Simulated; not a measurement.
## How the elastic constant C44 of rock-salt RbCl moves with the method

No measured value is used here.

| level (code) | value (GPa) | cell (Å³/atom) |
|---|---|---|
| LDA | 4.8 | 32.43 |
| PBE | 5.3 | 37.57 |
| PBEsol | … | 35.00 |
| HSE06 | 5.4 | 36.91 |
| PBE0 | 5.3 | 36.84 |

Task: Some entries are withheld; supply them.

Result: 
- PBEsol, value (GPa): 5.1

Each level is taken at its own relaxed cell. The program's density-functional and Hartree–Fock values are scalar-relativistic unless marked +SOC, with PAW data made under PBE.
